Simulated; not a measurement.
LuIO in space group P4/nmm (No. 129; Lu on 2c, I on 2c, O on 2b), the unnamed program at the r²SCAN+D4 level (PAW), all energies at zero smearing, with the estimated change up to a 700 eV cutoff added, with one set of potentials and settings (totals compare only within such a set). Cell of 6 atoms (2 Lu, 2 I, 2 O): -45693.499 eV.

```tsv
element	reference phase	E (eV/atom)
Lu	P6_3/mmc, 2 atoms in the cell	-14743.7556
I	Cmce, 4 atoms in the cell	-7528.1417
O	C2/m, 4 atoms in the cell, spin-polarised	-566.0549
```

Formation energy per atom, worked out: (-45693.499 − 2×(-14743.7556) − 2×(-7528.1417) − 2×(-566.0549))/6 = -2.932 eV/atom (-283 kJ per mol of atoms), at 0 K, without zero-point energy or fitted corrections.

A phase with this formula and space group has been measured at room temperature (as given in COD 2216822: Acta Crystallographica Section E 63, i193 (2007)). The cell was relaxed with r²SCAN+D4 under the symmetry of its start; its stability against distortions is not shown here. The references are the lowest solids computed at this level, not always the standard phases (solids in place of the gases). Scalar-relativistic: spin–orbit coupling is off unless named, which matters more the heavier the elements.

Potentials: the later of the program's two PAW sets.
